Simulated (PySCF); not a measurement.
**Telling isomers of C$_{4}$H$_{8}$O$_{2}$ apart by NMR**

PySCF calculation with NMR shieldings at PBE0/pcSseg-1/GIAO and geometry from GFN2-xTB; single conformer, non-relativistic, gas phase, averaged over atoms made equivalent by symmetry, fast rotation or ring inversion.

δ = σ(ref) − σ, references computed at the same level: ¹H and ¹³C vs TMS. Where no couplings were computed, multiplicities follow the n + 1 count of equivalent neighbours, and m marks all less simple cases (inequivalent or close neighbours, rings, F or P nearby). Acid and N–H amide carbonyl carbons lie up to 10 ppm further downfield in solution (hydrogen bonding). Shifts are as computed. Against solution values, carbons near 30 ppm lie about +3 ppm off and those near 130 ppm about +5 ppm. Of 1211 compounds with measured shifts, 218 miss one by over three times the rms of a fit or turn the order of signals round; such compounds aren't used in these exercises. OH and NH positions are gas-phase values without hydrogen bonding to other molecules.

(1) Tabulate the signals of `CCC(=O)OC`, `CC(C)C(=O)O` and their relative energies.

(2) What is the quickest way to tell CCC(=O)OC from CC(C)C(=O)O?

Answers

(1) 
```tsv
SMILES	carbon types	δC	δH	E rel. (kcal/mol)
CCC(=O)OC	1×C 1×CH2 2×CH3	181.2, 53.6, 30.3, 10.6	3.85 (s, 3H), 2.34 (q, 2H), 1.12 (t, 3H)	8.7
CC(C)C(=O)O	1×C 1×CH 2×CH3	182.5, 36.4, 21.7	5.97 (br s, 1H), 2.56 (sept, 1H), 1.25 (d, 6H)	0.0
```

Energies are electronic energies at PBE0/pcSseg-1 on these geometries, without zero-point or thermal terms, each for the one conformer computed, which needn't be the lowest.

(2) Count the carbon signals: 4 against 3. The first has an sp3 CH2 α to a carbonyl at 30.3 ppm, the second an sp3 CH α to a carbonyl at 36.4 ppm. Their most deshielded carbons lie at 181.2 and 182.5 ppm. In the proton spectra the most deshielded non-exchanging signals are 3.85 (s, 3H) and 2.56 (sept, 1H).

Cost: of two timed runs behind this (PBE0/pcSseg-1 NMR shielding; inputs of 14 atoms), the shorter took 8.8 s of wall time and the longer 13 s, on one thread (processor not recorded).
